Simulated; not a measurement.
System: hcp Sc. Method: HSE06 (plane waves, PAW).

An unreconstructed slab of the (11-20) face, with its geometry taken from r²SCAN and not relaxed again under HSE06, has 16 atoms, two equal faces of 30.042 Å² each and an energy of -34169.4980 eV. A bulk cell of 4 atoms with the same orientation and in-plane k mesh has -8543.6145 eV. Energies are extrapolated to zero smearing.

Settings: plane-wave cutoff 500 eV, 6×6×1 k mesh (along the axes of the cell as run), Fermi–Dirac smearing 0.1 eV, scalar-relativistic PAW data made under PBE.

Worked out: γ = (E_slab − N E_bulk per atom)/2A = [-34169.4980 − 16 × (-8543.6145/4)]/(2 × 30.042) = 0.0826 eV/Å². With 16.022 J/m² per eV/Å² this is 1.32 J/m², or 2.48 eV per surface cell and face.

Note: exact exchange on metals is sensitive to the k mesh and can open a false gap; the run warned that the count of filled bands differs between k points; the run warned that its SCF threshold was loose for the stress; the run warned of electron density left in the vacuum; the run warned that its exchange threshold was loose for the stress.
